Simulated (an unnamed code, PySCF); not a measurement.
Species: C₂HClF₂, charge 0, multiplicity 1. SMILES: FC(F)=CCl
Geometry: optimised at B3LYP-D3(BJ)/def2-TZVP (unnamed code).

PBE beside other levels, property by property. Valence correlation only, unless marked. UHF or UKS for open shells. Spin-orbit coupling is left out. Non-relativistic. CBS(X,Y): correlation extrapolated as X^-3; Hartree-Fock from the larger set. [CCSD(T)-MP2]/basis is that difference in the basis named. Rows marked 298 K are enthalpies with B3LYP-D3(BJ) harmonic zero-point and thermal terms from PySCF. Enthalpies of formation rest on the atoms' values in the G2/97 table (older ones for B and Si), with no core term in the frozen-core levels. Vertical energies are electronic, to the SCF solution reached for that spin. The coupled-cluster column (unnamed code) is a level with limits of its own: (a) RI-MP2/CBS(aug-cc-pV(T+d)Z,aug-cc-pV(Q+d)Z)+[CCSD(T)-MP2]/aug-cc-pV(T+d)Z; (b) CCSD(T)/CBS(cc-pV(T+d)Z,cc-pV(Q+d)Z).

```tsv
property	PBE/def2-TZVPD (unnamed code)	PBE0/def2-TZVPD (unnamed code)	CAM-B3LYP/def2-TZVPD (unnamed code)	wB97X-V/def2-TZVPD (unnamed code)	coupled cluster	measured
vertical ionisation energy to the doublet (eV)	9.67	9.91	10.05	9.99	10.27 (a)	-
enthalpy of formation at 298 K by atomisation (kcal/mol)	-115.8	-92.0	-84.8	-86.7	-84.0 (b)	-75.4
vertical triplet-singlet gap (eV)	4.44	4.37	4.40	4.56	4.76 (a)	-
```

Measured values: CRC Handbook, as tabulated in the package chemicals; they hold spin-orbit effects, which all levels lack, and core correlation, which the frozen-core levels lack. This is an older compilation, not checked against later work.

As the rows show:
- vertical ionisation energy to the doublet: PBE lies 0.60 eV below coupled cluster.
- enthalpy of formation at 298 K by atomisation: PBE lies 40.4 kcal/mol below the measured value.
- vertical triplet-singlet gap: PBE lies 0.32 eV below coupled cluster.
